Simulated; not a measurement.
Basis-set extrapolation for `C#CC(C)(F)Cl` (PBE0-D4/def2-TZVP geometry, frozen core). Multiplicity 1, RHF reference.

```
                      def2-TZVPP   def2-QZVPP
                 HF  -712.777808  -712.801225
    MP2 correlation    -1.075843    -1.160532
CCSD(T) correlation    -1.160031      not run
```

Energies in hartree. Use E(X) = E(∞) + A·exp(−7.88·√X) for Hartree–Fock and E(X) = E(∞) + B·X^(−2.97) for correlation, with X = 3 and 4, and add CCSD(T) minus MP2 of the smaller set to the MP2 limit.

Task: What is the CCSD(T) energy at the basis-set limit?

Result: HF limit: -712.801225 + (-0.023417) × 0.13774 = -712.80445. MP2 limit: -1.160532 + (-0.084689) × 0.74074 = -1.22326. Higher-order term: -1.160031 − (-1.075843) = -0.08419. Total: -714.11190 hartree, 457.0 kJ/mol below CCSD(T)/def2-TZVPP.

Wall-clock times of runs on this molecule (10 atoms): PBE0-D4/def2-TZVPP single point, 2.9 s; CCSD(T)/def2-TZVPP single point, 3 min. They ran on 4 threads of Arm Neoverse V1. The hosts were shared with other jobs. The program was a development build.
